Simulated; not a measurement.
The input, for the program:

```yaml
crystal:
  periodic: [false, false, false]
  atoms:
    - {symbol: Al, position_ang: [0.000000, 0.000000, 0.000000]}
    - {symbol: Li, position_ang: [0.000000, 0.000000, 2.109000]}
basis:
  gaussian: {orbitals: aug-cc-pVTZ}
magnetization: {spin_polarized: true, initial_magnetization: 2}
correlation: {method: ccsdt_q, electrons: outside_noble_gas}
```

```sh
$ dft run in.yaml --threads 1 --pin off --events-out ev --progress --plain --max-ram 2393MiB
```

(1) Roughly how long does this take on 1 thread of Arm Neoverse V2, shared host, and how much host memory?

```
963 factors; integrals over basis functions are off by at most 1.8e-7 eV
mean field evaluation 1: about -6783.3930 eV, gradient 3.8e0 eV
mean field evaluation 2: about -6783.3953 eV, gradient 3.8e0 eV
mean field evaluation 4: about -6783.7884 eV, gradient 7.0e-1 eV
mean field evaluation 8: about -6783.8411 eV, gradient 2.5e-2 eV
mean field evaluation 16: about -6783.7853 eV, gradient 7.0e-1 eV
mean field evaluation 32: about -6783.8411 eV, gradient 3.6e-5 eV
mean field evaluation 64: about -6783.6023 eV, gradient 1.0e0 eV
mean field evaluation 96: about -6783.8041 eV, gradient 6.7e-1 eV
mean field evaluation 128: about -6783.7242 eV, gradient 1.5e0 eV
mean field evaluation 160: about -6783.5015 eV, gradient 4.7e-3 eV
...
mean field -6783.84106158 eV, -249.3015607603 hartree, gradient 2.2e-6 eV, S^2 2.020217; 19 other end points of the search recorded, 0 dependent functions left out
determinant -6783.84106158 eV, -249.3015607603 hartree, with singles and doubles -6785.69140784 eV, -249.3695597311 hartree
determinant -6783.50150468 eV, -249.2890822744 hartree, with singles and doubles -6785.38202483 eV, -249.3581901154 hartree
determinant -6782.57877621 eV, -249.2551726288 hartree, with singles and doubles -6784.15804325 eV, -249.3132096221 hartree
determinant -6781.94393143 eV, -249.2318425133 hartree, with singles and doubles -6783.81029184 eV, -249.3004299935 hartree
determinant -6780.83196782 eV, -249.1909786045 hartree, with singles and doubles -6782.57744379 eV, -249.2551236632 hartree
determinant -6780.70523736 eV, -249.1863213458 hartree, with singles and doubles -6782.23761553 eV, -249.2426352048 hartree
determinant -6780.68008275 eV, -249.1853969311 hartree, with singles and doubles -6782.39866478 eV, -249.2485536559 hartree
determinant -6783.84106158 eV, -249.3015607603 hartree, with singles and doubles -6785.64483565 eV, -249.3678482350 hartree
determinant -6783.50150468 eV, -249.2890822744 hartree, with singles and doubles -6785.35147352 eV, -249.3570673753 hartree
determinant -6782.57877621 eV, -249.2551726288 hartree, with singles and doubles -6784.11968417 eV, -249.3117999517 hartree
determinant -6781.94393143 eV, -249.2318425133 hartree, with singles and doubles -6783.78013660 eV, -249.2993218087 hartree
determinant -6783.84106158 eV, -249.3015607603 hartree, with singles and doubles -6785.64458928 eV, -249.3678391809 hartree
determinant -6783.50150468 eV, -249.2890822744 hartree, with singles and doubles -6785.35404318 eV, -249.3571618089 hartree
6 core orbitals not correlated: weight in the atoms' cores, before any rotation towards them, 1.000 or more for the frozen orbitals, at most 0.000 for the correlated occupied ones
reference -6783.84106158 eV, -249.3015607603 hartree; 3, 1 occupied and 87, 89 virtual orbitals, 963 factors
second order -1.34742246 eV of doubles, -0.00000000 eV of singles
...
cycle   7  -1.90616982 eV  change    3.8e-4 eV  update   5.9e-4
cycle   8  -1.90657212 eV  change   -4.0e-4 eV  update   3.2e-4
cycle   9  -1.90670473 eV  change   -1.3e-4 eV  update   1.4e-4
cycle  10  -1.90662138 eV  change    8.3e-5 eV  update   6.1e-5
cycle  11  -1.90662522 eV  change   -3.8e-6 eV  update   2.8e-5
cycle  12  -1.90663073 eV  change   -5.5e-6 eV  update   1.2e-5
cycle  13  -1.90663425 eV  change   -3.5e-6 eV  update   5.4e-6
cycle  14  -1.90663545 eV  change   -1.2e-6 eV  update   2.1e-6
cycle  15  -1.90663456 eV  change    8.9e-7 eV  update   8.9e-7
cycle  16  -1.90663424 eV  change    3.2e-7 eV  update   3.8e-7
perturbative correction -0.00250203 eV, -0.0000919478 hartree
Total energy: -6785.75019784 eV, -249.3717202241 hartree
```

For the same geometry and basis full CI lies 0.3 meV higher.

Answers

(1) 1.9 min wall and 1.2 GiB.
